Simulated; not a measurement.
Input file for the program: R-wB97M-V/def2-TZVPPD on CH4O (SMILES CO) with ghost functions, monomers drawn apart or pushed together. Files ending in .json are basis or fitting sets from the Basis Set Exchange.

Input:
```yaml
crystal:
  periodic: [false, false, false]
  atoms:
    - {symbol: C, position_ang: [0.68555280, 0.34947682, -0.35468244]}
    - {symbol: O, position_ang: [-0.66137539, 0.20278017, 0.07652935]}
    - {symbol: H, position_ang: [1.37289390, -0.28147864, 0.21926857]}
    - {symbol: H, position_ang: [0.95632513, 1.39133564, -0.19042839]}
    - {symbol: H, position_ang: [0.80217985, 0.12518401, -1.42035025]}
    - {symbol: H, position_ang: [-0.93646698, -0.70741956, -0.07222238]}
basis:
  gaussian:
    orbitals: def2-TZVPPD.json
    ghost_atoms:
      - {symbol: H, position_ang: [-0.20868044, -0.15958355, 2.29572883]}
      - {symbol: H, position_ang: [0.06082153, -0.39903804, 2.94899928]}
hamiltonian:
  xc: {name: wB97M-V}
scf: {lower_state_search: off}
```

Output:

```
WARN dft: RAYON_NUM_THREADS=1 ignored (pool sized by the plan → 1); use --threads N
Functional definition: wB97M-V
these checks for a lower state are left out or cut short: stability, starts, cluster_reference, orbital_swaps, neighbouring_geometries, increment
integrals: 0.07 GiB planned
698 factors; their error is unknown
integrals: 0.10 GiB planned
255 factors; integrals over basis functions are off by at most 3.7e-5 eV
mean field: 0.80 GiB planned
mean field evaluation 1: about -3145.9557 eV, gradient 4.1e1 eV
mean field evaluation 2: about -3146.1056 eV, gradient 4.2e1 eV
mean field evaluation 4: about -3148.8982 eV, gradient 1.3e0 eV
mean field evaluation 8: about -3148.8946 eV, gradient 4.7e-1 eV
mean field evaluation 16: about -3148.8949 eV, gradient 7.9e-6 eV
mean field -3148.89487683 eV, -115.7197523259 hartree, gradient 7.9e-6 eV, S^2 0.000000; 0 other end points of the search recorded, 0 dependent functions left out
reference -3148.89492504 eV, -115.7197540976 hartree; 9, 9 occupied and 170, 170 virtual orbitals, 698 factors
Total energy: -3148.89492504 eV, -115.7197540976 hartree
Checks for a lower state left out: stability, starts, cluster_reference, orbital_swaps, neighbouring_geometries, increment
```

Self-consistency was reached.

Cost: about 2.9 core-seconds (a rough figure).
